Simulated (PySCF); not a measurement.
## Basis-set dependence of population analyses: methyl propiolate

Methyl propiolate, C4H4O2.
Geometry (PBE0-D3(BJ)/def2-SVP, Å), atoms numbered from 1 in this order:
```
atom  x, y, z in Å
C1     2.8969    0.2552   -0.0599
C2     1.6951    0.3406    0.0522
C3     0.2602    0.5246    0.1873
O4    -0.2894    1.5933    0.1511
O5    -0.3619   -0.6418    0.3573
C6    -1.7715   -0.5681    0.4989
H7     3.9641    0.1743   -0.1643
H8    -2.2297   -0.1150   -0.3925
H9    -2.1191   -1.5998    0.6227
H10   -2.0448    0.0367    1.3759
```

PBE0 throughout (PySCF), one geometry, spherical d and f functions. One conformer (not necessarily the lowest) at the PBE0-D3(BJ)/def2-SVP geometry, without solvent, vibrations or thermal averaging. The first 7 of 8 kinds of atom are listed.

Mulliken charges (e):

```json
{"basis": "STO-3G", "functions": "34", "C1": "-0.107", "C2": "-0.050", "C3": "+0.242", "O4": "-0.214", "O5": "-0.176", "C6": "-0.133", "H7": "+0.131"}
{"basis": "6-31G", "functions": "62", "C1": "-0.447", "C2": "+0.174", "C3": "+0.462", "O4": "-0.374", "O5": "-0.482", "C6": "-0.238", "H7": "+0.305"}
{"basis": "6-31G*", "functions": "92", "C1": "-0.500", "C2": "+0.315", "C3": "+0.485", "O4": "-0.427", "O5": "-0.439", "C6": "-0.293", "H7": "+0.262"}
{"basis": "def2-SVP", "functions": "104", "C1": "-0.370", "C2": "+0.309", "C3": "+0.241", "O4": "-0.232", "O5": "-0.315", "C6": "+0.115", "H7": "+0.066"}
{"basis": "6-311+G(2d,p)", "functions": "186", "C1": "-1.195", "C2": "+1.308", "C3": "+0.197", "O4": "-0.415", "O5": "-0.317", "C6": "-0.252", "H7": "+0.173"}
{"basis": "def2-TZVP", "functions": "210", "C1": "-0.056", "C2": "-0.006", "C3": "+0.180", "O4": "-0.303", "O5": "-0.204", "C6": "-0.237", "H7": "+0.193"}
```

IAO charges (e):

```tsv
basis	functions	C1	C2	C3	O4	O5	C6	H7
STO-3G	34	-0.128	-0.079	+0.258	-0.226	-0.169	-0.261	+0.168
6-31G	62	-0.159	-0.058	+0.458	-0.409	-0.297	-0.253	+0.214
6-31G*	92	-0.156	-0.071	+0.513	-0.430	-0.319	-0.213	+0.208
def2-SVP	104	-0.157	-0.067	+0.504	-0.425	-0.314	-0.203	+0.205
6-311+G(2d,p)	186	-0.168	-0.065	+0.522	-0.444	-0.325	-0.222	+0.217
def2-TZVP	210	-0.168	-0.067	+0.527	-0.444	-0.326	-0.220	+0.216
```

Problem. Which scheme is steadiest as the basis changes?

Solution. Largest range over the bases for any column: IAO 0.27 e, Mulliken 1.36 e. IAO charges move least and Mulliken charges most, counted in e. Without the minimal STO-3G basis the ranges are IAO 0.07, Mulliken 1.31 e.

Problem. How much do the charges still move between the two largest bases, 6-311+G(2d,p) and def2-TZVP?

Solution. At most, over all atoms: Mulliken 1.314 e, IAO 0.005 e.

Problem. What do the same runs give for the total energy, the frontier levels and the dipole moment?

Solution. 
| basis | energy (Eh) | HOMO (eV) | LUMO (eV) | μ (D) |
| --- | --- | --- | --- | --- |
| STO-3G | -300.8880 | -4.96 | 2.09 | 1.20 |
| 6-31G | -304.7505 | -8.16 | -1.12 | 1.72 |
| 6-31G* | -304.8484 | -7.97 | -0.98 | 1.79 |
| def2-SVP | -304.6301 | -8.18 | -1.19 | 1.77 |
| 6-311+G(2d,p) | -304.9480 | -8.34 | -1.44 | 1.89 |
| def2-TZVP | -304.9759 | -8.30 | -1.37 | 1.88 |

The dipole is fixed by the density alone, so its range of 0.69 D shows that the density itself changes with the basis, not only its division among atoms.

Wall time of the runs with 10 atoms in the input: PBE0/STO-3G NMR shielding, 2.6 s; PBE0/6-31G NMR shielding, 4.5 s; PBE0/6-31G* NMR shielding, 6.1 s; PBE0/def2-SVP NMR shielding, 6.9 s; PBE0/6-311+G(2d,p) NMR shielding, 15 s; PBE0/def2-TZVP NMR shielding, 18 s. They ran on one thread of AMD EPYC 7B13. This isn't a like-for-like benchmark. The hosts were shared with other jobs.
